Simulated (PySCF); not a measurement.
# NaCl (SMILES [Na][Cl]): CCSDT(Q)/STO-6G

What is the energy change on altering one bond length of NaCl at CCSDT(Q)/STO-6G? The job is set up through a Python script.

The calculation is run with PySCF 2.14.0.

9 further runs of the same task are left out: 1 that didn't finish, 8 set aside as unsound or not needed.

### 1 Starting point

The species is NaCl (2 atoms), meant as a singlet with charge 0. SMILES: `[Na][Cl]`. The coordinates come from a PBE0-D4/def2-TZVP relaxation.

Bond lengths: Na1–Cl2 2.358 Å.

### 2 A single-point energy at CCSDT(Q)/STO-6G

Input file calc.py:

```python
from pyscf import gto, cc

molecule = gto.M(
    atom='''
Na    -1.870073     0.574666    -0.976988
Cl     1.925820    -0.688238     0.984547
''',
    charge=0,
    unit='bohr',
    basis='sto-6g',
    max_memory=1860,
    verbose=4,
    spin=0,
)

hf = molecule.RHF()
hf.conv_tol = 1e-10
hf.kernel()
if not hf.converged:
    hf = hf.newton().run(hf.mo_coeff, hf.mo_occ)

mycc = cc.CCSDT(hf, frozen=6)
mycc.kernel()
e_bracket, e_q = mycc.ccsdt_q()
etot = mycc.e_tot + e_q
print('Final energy', etot)
```

Command:

```bash
$ OMP_NUM_THREADS=1 python calc.py
```

The log of the run:

```text
PySCF version 2.14.0

[INPUT] num. atoms = 2
[INPUT] num. electrons = 28
[INPUT] charge = 0
[INPUT] spin (= nelec alpha-beta = 2S) = 0
[INPUT] symmetry False subgroup None
[INPUT] Mole.unit = bohr
[INPUT] Symbol           X                Y                Z      unit          X                Y                Z       unit  Magmom
[INPUT]  1 Na    -0.989600014357   0.304100151091  -0.516999784942 AA   -1.870073000000   0.574666000000  -0.976988000000 Bohr   0.0
[INPUT]  2 Cl     1.019100056334  -0.364199865289   0.520999835480 AA    1.925820000000  -0.688238000000   0.984547000000 Bohr   0.0

nuclear repulsion = 41.9707361051905
number of shells = 10
number of NR pGTOs = 108
number of NR cGTOs = 18
basis = sto-6g
ecp = {}

******** <class 'pyscf.scf.hf.RHF'> ********
method = RHF
initial guess = minao
damping factor = 0
level_shift factor = 0
DIIS = <class 'pyscf.scf.diis.CDIIS'>
diis_start_cycle = 1
diis_space = 8
diis_damp = 0
SCF conv_tol = 1e-10
SCF conv_tol_grad = None
SCF max_cycles = 50
direct_scf = True
direct_scf_tol = 1e-13
Set gradient conv threshold to 1e-05
Initial guess from minao.
init E= -618.635548008974
  HOMO = -0.551293566521497  LUMO = 0.248761141414776  gap/eV = 21.77060
cycle= 1 E= -619.295230635649  delta_E= -0.66  |g|= 0.16  |ddm|= 1.06
  HOMO = -0.176850885236299  LUMO = 0.372412054498887  gap/eV = 14.94621
cycle= 2 E= -619.307448088963  delta_E= -0.0122  |g|= 0.0393  |ddm|= 0.323
  HOMO = -0.196101398799786  LUMO = 0.390976984120647  gap/eV = 15.97522
cycle= 3 E= -619.308032875501  delta_E= -0.000585  |g|= 0.00815  |ddm|= 0.0604
  HOMO = -0.201776132142592  LUMO = 0.392078175917298  gap/eV = 16.15960
cycle= 4 E= -619.308072608399  delta_E= -3.97e-05  |g|= 0.00101  |ddm|= 0.0219
  HOMO = -0.202112400150106  LUMO = 0.392099389722006  gap/eV = 16.16933
cycle= 5 E= -619.308073378942  delta_E= -7.71e-07  |g|= 8.98e-05  |ddm|= 0.003
  HOMO = -0.202108483271167  LUMO = 0.392094148947377  gap/eV = 16.16908
cycle= 6 E= -619.30807338668  delta_E= -7.74e-09  |g|= 1.24e-05  |ddm|= 0.000339
  HOMO = -0.202114861476332  LUMO = 0.392096042425998  gap/eV = 16.16930
cycle= 7 E= -619.308073386769  delta_E= -8.88e-11  |g|= 1.05e-06  |ddm|= 3.3e-05
  HOMO = -0.202114495865507  LUMO = 0.39209592059653  gap/eV = 16.16929
Extra cycle  E= -619.308073386769  delta_E= -4.55e-13  |g|= 2.65e-07  |ddm|= 1.96e-06
converged SCF energy = -619.308073386769

******** <class 'pyscf.cc.rccsdt.RCCSDT'> ********
RCCSDT nocc = 8, nmo = 12
Allocating only the i<=j<=k part of the T3 amplitude in memory
frozen orbitals 6
max_cycle = 50
conv_tol = 1e-07
conv_tol_normt = 1e-06
diis with the T3 amplitude
diis_space = 6
diis_start_cycle = 0
diis_start_energy_diff = 1e+09
einsum_backend: numpy
_make_eris_incore_RCCSDT
blksize  8    blksize_oovv  4    blksize_oooo  4    blksize_vvvv  1

WARN: A large `blksize` is being used, which may cause large memory consumption
      for storing contraction intermediates. If memory is sufficient, consider using
      `pyscf.cc.rccsdt_highm.RCCSDT` instead.

Approximate memory usage estimate
    T3 memory                60.0 KB
    R3 memory                60.0 KB
    Symmetrized T3 memory    36.0 KB
    ERIs memory               162 KB
    T1-ERIs memory            162 KB
    Intermediates memory      162 KB
    Block workspace          96.0 KB
    T3 einsum buffer         96.0 KB
Total estimated memory        834 KB
Init t2, MP2 energy = -619.349748796922  E_corr(MP2) -0.041675410153
Init E_corr(RCCSDT) = -0.0416754101529866
cycle =  1  E_corr(RCCSDT) = -0.041642557136  dE =  3.285301717730e-05  norm(d tamps) = 2.01505014e-02
cycle =  2  E_corr(RCCSDT) = -0.044718102900  dE = -3.075545764598e-03  norm(d tamps) = 7.75615025e-03
cycle =  3  E_corr(RCCSDT) = -0.044547781003  dE =  1.703218973883e-04  norm(d tamps) = 2.48999121e-03
cycle =  4  E_corr(RCCSDT) = -0.044824605029  dE = -2.768240260975e-04  norm(d tamps) = 1.12594530e-03
cycle =  5  E_corr(RCCSDT) = -0.044823637793  dE =  9.672366000080e-07  norm(d tamps) = 2.54504033e-04
cycle =  6  E_corr(RCCSDT) = -0.044801477933  dE =  2.215985901986e-05  norm(d tamps) = 8.43447178e-05
cycle =  7  E_corr(RCCSDT) = -0.044801229511  dE =  2.484222866583e-07  norm(d tamps) = 1.17542269e-05
cycle =  8  E_corr(RCCSDT) = -0.044801484753  dE = -2.552413544410e-07  norm(d tamps) = 4.21126085e-06
cycle =  9  E_corr(RCCSDT) = -0.044801664402  dE = -1.796496390746e-07  norm(d tamps) = 1.27604129e-06
cycle = 10  E_corr(RCCSDT) = -0.044801669224  dE = -4.822017632411e-09  norm(d tamps) = 1.77603204e-07
RCCSDT converged
E(RCCSDT) = -619.3528750559933   E_corr = -0.04480166922422147
E_corr(same-spin) = -0.011679761173876
E_corr(oppo-spin) = -0.0331219080503455
_make_eris_incore_RCCSDT
[Q] correction =  2.571406825153e-04    (Q) correction =  1.382522084810e-04
Final energy -619.3527368037849
```

Wall time 2.1 s (1 thread of Arm Neoverse V1, shared host); peak memory 0.12 GiB.

### 3 The distorted shape at the same level

Input file input.py:

```python
from pyscf import gto, cc

system = gto.Mole()
system.atom = [
    ('Na', (-4.605280, 1.507047, -2.385411)),
    ('Cl', (1.019100, -0.364200, 0.521000)),
]
system.spin = 0
system.basis = 'sto-6g'
system.verbose = 3
system.max_memory = 1860
system.build()

mf = system.RHF()
mf.conv_tol = 1e-10
mf.kernel()
if not mf.converged:
    mf = mf.newton().run(mf.mo_coeff, mf.mo_occ)

mycc = cc.CCSDT(mf, frozen=6)
mycc.kernel()
e_bracket, e_q = mycc.ccsdt_q()
e_tot = mycc.e_tot + e_q
print('E(%s) = %.9f' % ('CCSDT(Q)', e_tot))
```

Command:

```bash
$ OMP_NUM_THREADS=1 python input.py
```

The log of the run:

```text
converged SCF energy = -619.130172249718
_make_eris_incore_RCCSDT

WARN: A large `blksize` is being used, which may cause large memory consumption
      for storing contraction intermediates. If memory is sufficient, consider using
      `pyscf.cc.rccsdt_highm.RCCSDT` instead.

RCCSDT converged
E(RCCSDT) = -619.1710106840708   E_corr = -0.04083843435225004
E_corr(same-spin) = -0.0107657680952081
E_corr(oppo-spin) = -0.0300726662570419
_make_eris_incore_RCCSDT
E(CCSDT(Q)) = -619.170871252
```

It took 1.9 s on 1 thread of Arm Neoverse V1, shared host; peak memory 0.12 GiB.

### 4 Results

At CCSDT(Q)/STO-6G, 6 core orbitals frozen:

| quantity | value |
| --- | --- |
| first shape: total energy | -619.35274 Eh |
| first shape: dipole moment (Hartree–Fock density) | 9.87 D |
| first shape: HOMO energy (Hartree–Fock orbitals) | -5.50 eV |
| first shape: LUMO energy (Hartree–Fock orbitals) | 10.67 eV |
| first shape: HOMO–LUMO gap (Hartree–Fock orbitals) | 16.17 eV |
| first shape: correlation energy (6 core orbitals frozen) | -44.7 mEh |
| first shape: T1 diagnostic | 0.005 |
| distorted shape: total energy | -619.17087 Eh |
| distorted shape: dipole moment (Hartree–Fock density) | 31.71 D |
| distorted shape: HOMO energy (Hartree–Fock orbitals) | -0.56 eV |
| distorted shape: LUMO energy (Hartree–Fock orbitals) | 5.78 eV |
| distorted shape: HOMO–LUMO gap (Hartree–Fock orbitals) | 6.34 eV |
| distorted shape: correlation energy (6 core orbitals frozen) | -40.7 mEh |
| distorted shape: T1 diagnostic | 0.004 |
| energy change with the Na1–Cl2 bond stretched from 2.358 to 6.602 Å | 4.949 eV |

In words: With the Na1–Cl2 bond stretched from 2.358 to 6.602 Å the energy rises by 4.95 eV (477 kJ/mol). The first shape isn't relaxed at this level, so the change isn't measured from a minimum. The minimal basis adds a large error of its own.
